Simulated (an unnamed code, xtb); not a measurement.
Two isomers of H5OSi2−

Structure X is `[O-][SiH2][SiH3]`, a singlet and structure Y is `O[SiH2][SiH2-]`, a singlet. Both are isolated ions in the gas phase, relaxed with PBE0-D3(BJ)/def2-SVPD; the shapes shown needn't be the lowest conformers.

X (Å):

```xyz
8

O    -0.2650   -2.5797   -1.2012
Si    0.7847   -1.6264   -0.4898
Si    1.2675   -2.1724    1.7904
H     2.2008   -1.5536   -1.0677
H     0.4364   -0.1414   -0.3562
H     1.8471   -3.5508    2.0000
H     0.0744   -2.1328    2.7150
H     2.2710   -1.2545    2.4580
```

Y (Å):

```yaml
atoms:
  - { symbol: O, position_ang: [-1.4802, -0.8974, 1.0653] }
  - { symbol: Si, position_ang: [0.6240, 0.5932, -1.0569] }
  - { symbol: Si, position_ang: [-1.1035, 0.7051, 0.5295] }
  - { symbol: H, position_ang: [-2.3997, 1.2571, -0.0387] }
  - { symbol: H, position_ang: [0.3573, 2.0042, -1.6102] }
  - { symbol: H, position_ang: [-1.0557, -1.5152, 0.4616] }
  - { symbol: H, position_ang: [1.7498, 1.0089, -0.0939] }
  - { symbol: H, position_ang: [-0.9864, 1.4416, 1.8491] }
```

Energies in hartree; the thermal terms are from PBE0-D3(BJ)/def2-SVPD harmonic frequencies (ideal gas, rigid rotor, one conformer each, 298.15 K, 1 atm) and include the zero-point energy:

```
                               X           Y
E, CCSD(T)/def2-SVPD  −655.921771  −655.914878
    E, MP2/def2-SVPD  −655.865143  −655.853856
  E, MP2/def2-TZVPPD  −656.250333  −656.236155
   zero-point energy     0.042717     0.045076
        H(298 K) − E     0.049365     0.051911
        G(298 K) − E     0.014024     0.016311
```

Q: Correct the CCSD(T) difference for the basis set by the MP2 change, then work out ΔE, ΔE₀, ΔH and ΔG for X → Y in kcal/mol (1 Eh = 627.51 kcal/mol) and the equilibrium ratio [Y]/[X].

A: 1. Differences Y − X: CCSD(T) +0.006893, MP2 in the small set +0.011287, MP2 in the large set +0.014178 Eh.
2. ΔE = +0.006893 + (+0.014178 − (+0.011287)) = +0.009784 Eh = +6.14 kcal/mol.
3. ΔE₀ = ΔE + ΔZPE = +0.009784 + (+0.002359) Eh = +7.62 kcal/mol.
4. ΔH = ΔE + (+0.002546) Eh = +7.74 kcal/mol.
5. ΔG = ΔE + (+0.002287) Eh = +7.57 kcal/mol, so ΔS = (ΔH − ΔG)/T = +2.3 J/(mol K).
6. kT = 0.9442 mEh, so K = [Y]/[X] = exp(−ΔG/kT) = exp(−12.78) ≈ 2.8 × 10^−6.

Structure X is favoured at this temperature. An error of 1 kcal/mol in ΔG would change K by a factor of 5.4. HF/STO-3G gave ΔE the other sign. Mirror images and further conformers aren't counted.

As drawn, Y has 1 O–H in place of 1 Si–H.

Other levels gave ΔE = +49.1 (GFN2-xTB); −16.1 (HF/STO-3G, GFN2-xTB geometries); +7.2 (r2SCAN-D4/def2-SVPD, GFN2-xTB geometries); +1.8 (PBE0-D3(BJ)/def2-SVPD); +4.3 (HF/def2-SVPD); +7.1 (MP2/def2-SVPD); +4.3 (CCSD(T)/def2-SVPD) kcal/mol. The correlated steps freeze 11 core orbitals. Programs: unnamed code, xtb 6.7.1.

Wall time of the runs with 8 atoms in the input: unnamed code (12 runs), 0.08 to 55 s each. They ran on 2 threads of Arm Neoverse V2. The times give a sense of scale. The hosts were shared, so the times are rough. The unnamed code was a development build.
